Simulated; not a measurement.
Reaction (substitution at a C–C bond): `CCC(=N)F` + `C=N` → `C=NC(=N)F` + ethane

Gas-phase electronic energies from the program, PBE0-D4/def2-TZVP geometries. CBS: MP2 limit from def2 TZ/QZ plus the TZ coupled-cluster correction, frozen cores. This one scheme is used for every species. Functionals use def2-TZVPP. Each species was taken in one conformer, which may not be the lowest.

| species | r2SCANh-D4 energy (Eh) |
| --- | --- |
| `CCC(=N)F` | -272.47909 |
| `C=N` | -94.60307 |
| `C=NC(=N)F` | -287.28212 |
| `CC` | -79.79887 |

(1) Work out ΔE.

Largest T1 diagnostic among the species: 0.014.

Results:

(1) ΔE = (-287.28212) + (-79.79887) − (-272.47909) − (-94.60307) = 0.00117 Eh = +3.1 kJ/mol. CCSD(T)/CBS gives +12.7 kJ/mol.

Leaving LDA and LC-ωPBE aside and taking each functional with its dispersion term where it has one, the values, not all of them listed here, spread over 8.2 kJ/mol, from B97M-V to ωB97M-V. LDA lies −4.8 kJ/mol from PBE without D4. At CCSD(T), def2-SVP lies −7.3 kJ/mol from the extrapolated value and def2-TZVPP −1.2 kJ/mol. In def2-TZVPP, CCSD(T) changes the Hartree–Fock value by +5.8 kJ/mol (the triples alone add −1.3 kJ/mol) and MP2 changes it by +6.1 kJ/mol.

Wall times of runs on species here (5 to 11 atoms): PBE0-D4/def2-TZVPP single point (4 runs), 0.65 to 2.8 s each; PBE0-D4/def2-TZVP vibrational analysis (4 runs), 11 s to 2 min each. They ran on 2 to 4 threads of Arm Neoverse V1 (where recorded). Some hosts were shared, so the times are rough. The program was a development build.
